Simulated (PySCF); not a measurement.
C$_{5}$H$_{5}$N, SMILES `c1ccncc1`, neutral singlet in the gas phase. 

Z-matrix (Å, degrees):
```
C
H 1 1.0931
C 1 1.3962 2 120.72
H 3 1.0924 1 121.22 2 0.00
C 1 1.3962 2 120.72 3 180.00
H 5 1.0924 1 121.22 2 0.00
C 5 1.3989 6 120.39 1 -180.00
N 7 1.3354 5 123.44 6 180.00
C 8 1.3354 7 117.79 5 0.00
H 9 1.0966 8 116.43 7 180.00
H 7 1.0966 8 116.43 9 180.00
```
Charge 0, multiplicity 1.

All levels are single points at this geometry (B3LYP-D3(BJ)/def2-SVP); Pople sets use spherical d functions. Orbital energies aren't observables, and empty levels follow the basis.

```json
[
 {"level": "B3LYP-D3(BJ)/def2-TZVP in PySCF", "HOMO (eV)": "-7.16", "LUMO (eV)": "-1.06", "gap (eV)": "6.10", "dipole (D)": "2.22", "vertical IE, Delta-SCF (eV)": "9.50"},
 {"level": "M06-2X/def2-TZVP in PySCF", "HOMO (eV)": "-8.72", "LUMO (eV)": "0.02", "gap (eV)": "8.73", "dipole (D)": "2.23", "vertical IE, Delta-SCF (eV)": "9.80"},
 {"level": "PBE-D3(BJ)/def2-TZVP in PySCF", "HOMO (eV)": "-5.84", "LUMO (eV)": "-1.80", "gap (eV)": "4.04", "dipole (D)": "2.16", "vertical IE, Delta-SCF (eV)": "9.26"},
 {"level": "B3LYP/6-311+G** in PySCF", "HOMO (eV)": "-7.21", "LUMO (eV)": "-1.14", "gap (eV)": "6.07", "dipole (D)": "2.35", "vertical IE, Delta-SCF (eV)": "–"},
 {"level": "M06-2X/6-31G* in PySCF", "HOMO (eV)": "-8.51", "LUMO (eV)": "0.44", "gap (eV)": "8.95", "dipole (D)": "2.19", "vertical IE, Delta-SCF (eV)": "–"},
 {"level": "HF/6-31G* in PySCF", "HOMO (eV)": "-9.31", "LUMO (eV)": "3.35", "gap (eV)": "12.65", "dipole (D)": "2.33", "vertical IE, Delta-SCF (eV)": "–"}
]
```
